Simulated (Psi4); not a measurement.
# PBE0-2/pcseg-2 (density fitting, density fitting for correlation) run of CH5BO (BH2(OMe)), part 2 of 2

Psi4 1.11.

### Step 3. The triplet at the same level

calc.dat

```
memory 1600 MB

molecule mol {
  0 3
  B      0.435610     1.006270     0.790700
  H      1.569280     0.771350     0.549830
  H      0.117450     1.877720     1.507100
  O     -0.559180     0.310420     0.270760
  C     -0.408730    -0.775400    -0.606980
  H     -1.004290    -0.584470    -1.502650
  H     -0.786680    -1.677140    -0.118600
  H      0.636530    -0.928750    -0.890170
  units angstrom
  no_reorient
  no_com
}

set basis pcseg-2
set reference uks
set scf_type mem_df

energy("pbe0-2")
```

Run with:

```sh
psi4 -i calc.dat -o calc.out -n 1
```

calc.out:

```text
Psi4 1.11 release

   => Loading Basis Set <=

    Name: PCSEG-2
    Role: ORBITAL
    Keyword: BASIS

         ---------------------------------------------------------
                                   SCF
                              UKS Reference
                        1 Threads,   1525 MiB Core
         ---------------------------------------------------------

  ==> Geometry <==

    Molecular point group: c1
    Full point group: C1

    Geometry (in Angstrom), charge = 0, multiplicity = 3:

       Center              X                  Y                   Z               Mass
    ------------   -----------------  -----------------  -----------------  -----------------
         B            0.435610000000     1.006270000000     0.790700000000    11.009305360000
         H            1.569280000000     0.771350000000     0.549830000000     1.007825032230
         H            0.117450000000     1.877720000000     1.507100000000     1.007825032230
         O           -0.559180000000     0.310420000000     0.270760000000    15.994914619570
         C           -0.408730000000    -0.775400000000    -0.606980000000    12.000000000000
         H           -1.004290000000    -0.584470000000    -1.502650000000     1.007825032230
         H           -0.786680000000    -1.677140000000    -0.118600000000     1.007825032230
         H            0.636530000000    -0.928750000000    -0.890170000000     1.007825032230

  Running in c1 symmetry.

  Rotational constants: A =      1.41957  B =      0.33974  C =      0.28909 [cm^-1]
  Rotational constants: A =  42557.53553  B =  10185.09019  C =   8666.62431 [MHz]
  Nuclear repulsion =   70.900486154838845

  Charge       = 0
  Multiplicity = 3
  Electrons    = 24
  Nalpha       = 13
  Nbeta        = 11

  ==> Algorithm <==

  SCF Algorithm Type is MEM_DF.
  DIIS enabled.
  MOM disabled.
  Fractional occupation disabled.
  Guess Type is SAD.
  Energy threshold   = 1.00e-06
  Density threshold  = 1.00e-06
  Integral threshold = 1.00e-12

  ==> Primary Basis <==

  Basis Set: PCSEG-2
    Blend: PCSEG-2
    Number of shells: 60
    Number of basis functions: 160
    Number of Cartesian functions: 180
    Spherical Harmonics?: true
    Max angular momentum: 3

  ==> DFT Potential <==

   => LibXC <=

    Version 7.1.2

   => Composite Functional: PBE0-2 <=

    PBE0-2 Double Hybrid Exchange-Correlation Functional

    Deriv               =              1
    GGA                 =           TRUE
    Meta                =          FALSE

    Exchange Hybrid     =           TRUE
    MP2 Hybrid          =           TRUE

   => Exchange Functionals <=

    0.2063     XC_GGA_X_PBE

   => Exact (HF) Exchange <=

    0.7937               HF

   => Correlation Functionals <=

    0.5000     XC_GGA_C_PBE

   => MP2 Correlation <=

    0.5000       MP2

   => LibXC Density Thresholds  <==

    XC_GGA_C_PBE:  1.00E-12
    XC_GGA_X_PBE:  1.00E-15

   => Molecular Quadrature <=

    Radial Scheme          =       TREUTLER
    Pruning Scheme         =           NONE
    Nuclear Scheme         =       TREUTLER

    Blocking Scheme        =         OCTREE
    BS radius alpha        =              1
    Pruning alpha          =              1
    Radial Points          =             75
    Spherical Points       =            302
    Total Points           =         174107
    Total Blocks           =           1347
    Max Points             =            256
    Max Functions          =            160
    Weights Tolerance      =       1.00E-15

   => Loading Basis Set <=

    Name: (PCSEG-2 AUX)
    Role: JKFIT
    Keyword: DF_BASIS_SCF

  ==> Integral Setup <==

  DFHelper Memory: AOs need 0.066 GiB; user supplied 0.456 GiB.
  SCF_SUBTYPE=INCORE selected. In-core MEM_DF algorithm will be used.
  Using in-core AOs.

  ==> MemDFJK: Density-Fitted J/K Matrices <==

    J tasked:                   Yes
    K tasked:                   Yes
    wK tasked:                   No
    Memory [MiB]:               467
    Algorithm:                 Core
    Schwarz Cutoff:           1E-12
    Mask sparsity (%):       1.6797
    Fitting Condition:        1E-10

   => Auxiliary Basis Set <=

  Basis Set: (PCSEG-2 AUX)
    Blend: DEF2-UNIVERSAL-JKFIT
    Number of shells: 105
    Number of basis functions: 317
    Number of Cartesian functions: 371
    Spherical Harmonics?: true
    Max angular momentum: 4

  Cached 100.0% of DFT collocation blocks in 0.661 [GiB].

  Minimum eigenvalue in the overlap matrix is 9.9820126418E-04.
  Reciprocal condition number of the overlap matrix is 1.1886370403E-04.
    Using symmetric orthogonalization.

  ==> Pre-Iterations <==

  SCF Guess: Superposition of Atomic Densities via on-the-fly atomic UHF (no occupation information).

   -------------------------
    Irrep   Nso     Nmo
   -------------------------
     A        160     160
   -------------------------
    Total     160     160
   -------------------------

  ==> Iterations <==

                           Total Energy        Delta E     RMS |[F,P]|

   @DF-UKS iter SAD:  -139.90095408766382   -1.39901e+02   0.00000e+00
   @DF-UKS iter   1:  -140.43025002433146   -5.29296e-01   2.65994e-03 DIIS/ADIIS
   @DF-UKS iter   2:  -140.48371486138404   -5.34648e-02   1.97451e-03 DIIS/ADIIS
   @DF-UKS iter   3:  -140.52107752970463   -3.73627e-02   4.48761e-04 DIIS/ADIIS
   @DF-UKS iter   4:  -140.52326239156105   -2.18486e-03   1.01496e-04 DIIS/ADIIS
   @DF-UKS iter   5:  -140.52352769278156   -2.65301e-04   3.22897e-05 DIIS
   @DF-UKS iter   6:  -140.52356117689709   -3.34841e-05   1.49629e-05 DIIS
   @DF-UKS iter   7:  -140.52357111693507   -9.94004e-06   5.02931e-06 DIIS
   @DF-UKS iter   8:  -140.52357278262912   -1.66569e-06   2.59867e-06 DIIS
   @DF-UKS iter   9:  -140.52357334741083   -5.64782e-07   1.72124e-06 DIIS
   @DF-UKS iter  10:  -140.52357375452385   -4.07113e-07   1.19500e-06 DIIS
   @DF-UKS iter  11:  -140.52357404873280   -2.94209e-07   7.11378e-07 DIIS
  Energy and wave function converged.

  ==> Post-Iterations <==

   Electrons on quadrature grid:
      Nalpha   =   13.0000013457 ; deviation = 1.346e-06
      Nbeta    =   10.9999986530 ; deviation = -1.347e-06
      Ntotal   =   23.9999999987 ; deviation = -1.335e-09

   @Spin Contamination Metric:   1.497528382E-02
   @S^2 Expected:                2.000000000E+00
   @S^2 Observed:                2.014975284E+00
   @S   Expected:                1.000000000E+00
   @S   Observed:                1.000000000E+00

    Orbital Energies [Eh]
    ---------------------

    Alpha Occupied:

       1A    -20.228661     2A    -11.023931     3A     -7.373854
       4A     -1.343410     5A     -0.917041     6A     -0.741727
       7A     -0.655326     8A     -0.636072     9A     -0.626065
      10A     -0.529930    11A     -0.490779    12A     -0.484322
      13A     -0.186039

    Alpha Virtual:

      14A      0.076931    15A      0.114220    16A      0.119948
      17A      0.132574    18A      0.133543    19A      0.151152
      20A      0.177739    21A      0.185170    22A      0.222777
      23A      0.224906    24A      0.257514    25A      0.282010
      26A      0.380878    27A      0.402383    28A      0.431305
      29A      0.443428    30A      0.444323    31A      0.477042
      32A      0.515647    33A      0.525731    34A      0.556244
      35A      0.595923    36A      0.626158    37A      0.685241
      38A      0.760022    39A      0.824299    40A      0.847744
      41A      0.868638    42A      0.921832    43A      0.958385
      44A      0.999107    45A      1.013172    46A      1.055009
      47A      1.077240    48A      1.081013    49A      1.101647
      50A      1.175147    51A      1.193386    52A      1.213641
      53A      1.215852    54A      1.245063    55A      1.250099
      56A      1.288099    57A      1.318928    58A      1.435546
      59A      1.470469    60A      1.502847    61A      1.520518
      62A      1.603956    63A      1.663448    64A      1.751492
      65A      1.867938    66A      1.885306    67A      1.921485
      68A      1.954027    69A      1.989031    70A      2.017023
      71A      2.051530    72A      2.107659    73A      2.196290
      74A      2.244543    75A      2.390918    76A      2.436725
      77A      2.564575    78A      2.600794    79A      2.629017
      80A      2.731377    81A      2.859206    82A      3.056495
      83A      3.096463    84A      3.189658    85A      3.264384
      86A      3.298687    87A      3.399177    88A      3.408144
      89A      3.445740    90A      3.461362    91A      3.493945
      92A      3.503127    93A      3.538286    94A      3.562238
      95A      3.582629    96A      3.640880    97A      3.678213
      98A      3.824459    99A      3.838354   100A      3.896671
     101A      3.945527   102A      4.020466   103A      4.025896
     104A      4.050307   105A      4.079935   106A      4.141408
     107A      4.179758   108A      4.223442   109A      4.241178
     110A      4.299289   111A      4.315027   112A      4.325884
     113A      4.429095   114A      4.478979   115A      4.525382
     116A      4.578883   117A      4.616709   118A      4.618682
     119A      4.637287   120A      4.686095   121A      4.696121
     122A      4.705996   123A      4.789434   124A      4.795580
     125A      4.819436   126A      4.887272   127A      4.917535
     128A      4.943381   129A      4.975694   130A      5.030449
     131A      5.156089   132A      5.240775   133A      5.271124
     134A      5.337920   135A      5.348171   136A      5.419743
     137A      5.479553   138A      5.539012   139A      5.549411
     140A      5.672175   141A      5.767639   142A      5.824924
     143A      5.848110   144A      5.893697   145A      6.011812
     146A      6.018965   147A      6.048576   148A      6.070448
     149A      6.104978   150A      6.122953   151A      6.188533
     152A      6.385358   153A      6.402036   154A      6.654627
     155A      6.693862   156A      6.800700   157A      6.890895
     158A      7.080390   159A      7.350928   160A      7.727623

    Beta Occupied:

       1A    -20.211937     2A    -11.023313     3A     -7.362101
       4A     -1.304084     5A     -0.907063     6A     -0.686262
       7A     -0.611081     8A     -0.598018     9A     -0.515706
      10A     -0.454048    11A     -0.448943

    Beta Virtual:

      12A     -0.144291    13A      0.080908    14A      0.088527
      15A      0.121700    16A      0.132182    17A      0.140955
      18A      0.141395    19A      0.167223    20A      0.205040
      21A      0.231428    22A      0.242455    23A      0.256728
      24A      0.265783    25A      0.292413    26A      0.398997
      27A      0.414163    28A      0.438856    29A      0.446055
      30A      0.480239    31A      0.507442    32A      0.533795
      33A      0.553315    34A      0.592542    35A      0.605475
      36A      0.631057    37A      0.751873    38A      0.788466
      39A      0.850586    40A      0.865008    41A      0.884928
      42A      0.965821    43A      0.973931    44A      1.039182
      45A      1.044567    46A      1.082743    47A      1.088919
      48A      1.100747    49A      1.105810    50A      1.185053
      51A      1.208233    52A      1.220301    53A      1.235632
      54A      1.272314    55A      1.278020    56A      1.304582
      57A      1.331884    58A      1.453422    59A      1.488079
      60A      1.520528    61A      1.533892    62A      1.624436
      63A      1.669995    64A      1.760284    65A      1.869804
      66A      1.895746    67A      1.949543    68A      1.967412
      69A      2.011364    70A      2.038904    71A      2.076475
      72A      2.132989    73A      2.226821    74A      2.258842
      75A      2.399840    76A      2.446910    77A      2.577340
      78A      2.618038    79A      2.645341    80A      2.739177
      81A      2.870139    82A      3.088537    83A      3.140453
      84A      3.222131    85A      3.289670    86A      3.321371
      87A      3.429015    88A      3.438176    89A      3.463474
      90A      3.483010    91A      3.495306    92A      3.521149
      93A      3.552755    94A      3.566363    95A      3.589643
      96A      3.661818    97A      3.691052    98A      3.845116
      99A      3.853609   100A      3.905025   101A      3.949952
     102A      4.042373   103A      4.046885   104A      4.052359
     105A      4.086878   106A      4.151220   107A      4.182800
     108A      4.239783   109A      4.259879   110A      4.323286
     111A      4.339237   112A      4.341992   113A      4.449216
     114A      4.496555   115A      4.542647   116A      4.587637
     117A      4.626751   118A      4.639745   119A      4.659070
     120A      4.700909   121A      4.714671   122A      4.729659
     123A      4.796905   124A      4.803445   125A      4.820535
     126A      4.892292   127A      4.922735   128A      4.947443
     129A      4.987402   130A      5.048770   131A      5.170567
     132A      5.252474   133A      5.281049   134A      5.349846
     135A      5.352218   136A      5.445639   137A      5.507096
     138A      5.557850   139A      5.562985   140A      5.691499
     141A      5.785957   142A      5.832792   143A      5.856483
     144A      5.899738   145A      6.016754   146A      6.022861
     147A      6.049611   148A      6.082088   149A      6.109422
     150A      6.124993   151A      6.192026   152A      6.386784
     153A      6.403588   154A      6.668418   155A      6.725517
     156A      6.815390   157A      6.920771   158A      7.095718
     159A      7.371715   160A      7.737592

    Final Occupation by Irrep:
              A
    DOCC [    11 ]
    SOCC [     2 ]
    NA   [    13 ]
    NB   [    11 ]

  @DF-UKS Final Energy:  -140.52357404873280

   => Energetics <=

    Nuclear Repulsion Energy =             70.9004861548388448
    One-Electron Energy =                -330.4363562582580016
    Two-Electron Energy =                 123.3033795408888693
    DFT Exchange-Correlation Energy =      -4.2910834862025187
    Empirical Dispersion Energy =           0.0000000000000000
    VV10 Nonlocal Energy =                  0.0000000000000000
    Total Energy =                       -140.5235740487327973

  UHF NO Occupations:
  HONO-2 :   11  A 1.9965748
  HONO-1 :   12  A 1.0000000
  HONO-0 :   13  A 1.0000000
  LUNO+0 :   14  A 0.0034252
  LUNO+1 :   15  A 0.0029036
  LUNO+2 :   16  A 0.0008447
  LUNO+3 :   17  A 0.0001729

Computation Completed

Properties will be evaluated at   0.000000,   0.000000,   0.000000 [a0]

Properties computed using the SCF density matrix

 Multipole Moments:

 ------------------------------------------------------------------------------------
     Multipole            Electronic (a.u.)      Nuclear  (a.u.)        Total (a.u.)
 ------------------------------------------------------------------------------------

 L = 1.  Multiply by 2.5417464519 to convert [e a0] to [Debye]
 Dipole X            :          8.0479459           -7.9661027            0.0818432
 Dipole Y            :         -4.9718145            4.3860921           -0.5857224
 Dipole Z            :         -4.3071427            3.8233128           -0.4838299
 Magnitude           :                                                    0.7641076

 ------------------------------------------------------------------------------------

	total time  =         40 seconds =       0.67 minutes

   => Loading Basis Set <=

    Name: (PCSEG-2 AUX)
    Role: RIFIT
    Keyword: DF_BASIS_MP2

	 --------------------------------------------------------
	                          DF-MP2
	      2nd-Order Density-Fitted Moller-Plesset Theory
	              UMP2 Wavefunction,   1 Threads

	 --------------------------------------------------------

	 --------------------------------------------------------
	                 NBF =   160, NAUX =   378
	 --------------------------------------------------------
	   CLASS    FOCC     OCC    AOCC    AVIR     VIR    FVIR
	   ALPHA       0      13      13     147     147       0
	    BETA       0      11      11     149     149       0
	 --------------------------------------------------------

	-----------------------------------------------------------
	 ==================> DF-MP2 Energies <====================
	-----------------------------------------------------------
	 Reference Energy          =    -140.5235740487327973 [Eh]
	 Singles Energy            =      -0.0000000000000000 [Eh]
	 Same-Spin Energy          =      -0.1391427589194170 [Eh]
	 Opposite-Spin Energy      =      -0.4376148629368624 [Eh]
	 Correlation Energy        =      -0.5767576218562793 [Eh]
	 Total Energy              =    -141.1003316705890711 [Eh]
	-----------------------------------------------------------
	 ================> DF-SCS-MP2 Energies <==================
	-----------------------------------------------------------
	 SCS Same-Spin Scale       =       0.3333333333333333 [-]
	 SCS Opposite-Spin Scale   =       1.2000000000000000 [-]
	 SCS Same-Spin Energy      =      -0.0463809196398057 [Eh]
	 SCS Opposite-Spin Energy  =      -0.5251378355242348 [Eh]
	 SCS Correlation Energy    =      -0.5715187551640404 [Eh]
	 SCS Total Energy          =    -141.0950928038968470 [Eh]
	-----------------------------------------------------------

    PBE0-2 Energy Summary
    ---------------------
    DFT Reference Energy                  =  -140.5235740487327973
    Scaled MP2 Correlation                =    -0.2883788109281397
    @Final double-hybrid DFT total energy =  -140.8119528596609484

	total time  =          1 seconds =       0.02 minutes

    Psi4 run time: 0:00:41.11
```

Run time: 44 s. Hardware: 1 thread of AMD EPYC 7R43 (Zen 3), shared host; peak memory 0.95 GiB.

### Step 4. Results

This closing draws on all 2 parts.

At PBE0-2/pcseg-2 (density fitting, density fitting for correlation):

| quantity | value |
| --- | --- |
| singlet: total energy | -141.04063 Eh |
| singlet: HOMO energy (SCF part's orbitals) | -11.40 eV |
| singlet: LUMO energy (SCF part's orbitals) | 1.77 eV |
| singlet: HOMO–LUMO gap (SCF part's orbitals) | 13.17 eV |
| triplet: total energy | -140.81195 Eh |
| triplet: HOMO energy (SCF part's orbitals) (highest over α and β) | -5.06 eV |
| triplet: LUMO energy (SCF part's orbitals) (lowest over α and β) | -3.93 eV |
| triplet: ⟨S²⟩ | 2.015 |
| vertical energy of the triplet above the singlet | 6.223 eV |

In words: At this shape the triplet lies 6.22 eV (600 kJ/mol) above the singlet.
